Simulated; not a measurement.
# Strength of the Si–H bond: C2H6Si → C2H5Si + H

Species: C2H6Si (vinylsilane) `C=C[SiH3]`, singlet; C2H5Si `C=C[SiH2]`, doublet; H atom, doublet. 

Shapes, held fixed at every level: PBE0-D4/def2-TZVP. Flexible molecules stand in one conformer, not always the lowest. Programs: an electronic-structure code. The zero-point and thermal change to 298 K, harmonic and unscaled (PBE0-D4/def2-TZVP), is -19.7 kJ/mol.

| level | kind | ΔH(298 K) (kJ/mol) | core time (sum over the molecules) |
| --- | --- | --- | --- |
| HF/def2-SVP | Hartree–Fock | +287.7 | – |
| HF/def2-TZVPP | Hartree–Fock | +291.2 | – |
| PBE-D4/def2-TZVPP | GGA | +349.8 | 11 s |
| r2SCAN-D4/def2-TZVPP | meta-GGA | +354.2 | 24 s |
| B3LYP-D4/def2-TZVPP | global hybrid | +369.3 | 16 s |
| BHLYP-D4/def2-TZVPP | global hybrid | +372.7 | 13 s |
| B2PLYP/def2-TZVPP | double hybrid | +371.4 | 20 s |

B2PLYP/def2-TZVPP gives ΔH(298 K) = +371.4 kJ/mol; the levels span +287.7 to +372.7. The median of the levels is +354.2. Hartree–Fock misses the correlation of the pair that is broken and comes out low. No measured value is set beside it here. Spin contamination: C2H5Si (⟨S²⟩ up to 0.90). Open shells run unrestricted unless RO is named. Core time is wall time times threads, on shared x86 and Arm servers, and rough.

Time and hardware: 23 timed runs behind this (inputs of 8 to 11 atoms) took 1.4 s to 7 min of wall time each (median 3.9 s), on 2 to 4 threads of Intel Xeon Platinum 8488C (where recorded). Some hosts were shared, so the times are rough. The program was a development build.
